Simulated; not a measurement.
`NPNCF` and `FCNCF` differ in one atom or group.

PBE0-D4/def2-TZVP geometries, multiplicity 1. Each molecule was computed in one conformer, which needn't be the lowest.

```csv
property,`NPNCF`
size of the dipole moment (PBE/def2-TZVPP) / D,1.13
size of the dipole moment (ωB97M-V/def2-TZVPP) / D,1.15
LUMO energy (ωB97M-V/def2-TZVPP) / eV,2.18
LUMO energy (PBE0/def2-TZVPP) / eV,0.55
HOMO energy (PBE/def2-TZVPP) / eV,-5.88
HOMO–LUMO gap (PBE0/def2-TZVPP) / eV,7.67
```

**Question.** Give the same properties after the change, and the shifts. (Estimate.)

**Answer.** Computed: 
```csv
property,`FCNCF`,shift
size of the dipole moment (PBE/def2-TZVPP) / D,2.80,1.67
size of the dipole moment (ωB97M-V/def2-TZVPP) / D,2.95,1.80
LUMO energy (ωB97M-V/def2-TZVPP) / eV,2.58,0.40
LUMO energy (PBE0/def2-TZVPP) / eV,1.17,0.62
HOMO energy (PBE/def2-TZVPP) / eV,-6.70,-0.82
HOMO–LUMO gap (PBE0/def2-TZVPP) / eV,9.37,1.70
```

With PBE0 the HOMO falls by 1.08 eV and the LUMO rises by 0.62 eV, so the gap widens by about 1.70 eV. PBE moves the HOMO by -0.82 eV and ωB97M-V by -1.23 eV. Dipoles are sizes alone; their direction can turn.

Positive LUMOs are unbound, so they and the gaps depend on the basis.

Wall-clock times of runs on species here (10 to 11 atoms): PBE0-D4/def2-TZVPP single point (2 runs), 1.1 to 4.3 s each; B97M-V/def2-TZVPP single point, 2.9 s; PBE0-D4/def2-TZVP relaxation (2 runs), 12 to 34 s each; PBE0-D4/def2-TZVP vibrational analysis, 57 s. They ran on 4 threads of AMD EPYC 7R43 or AMD EPYC 9R45. The hosts were shared with other jobs. The program was a development build.
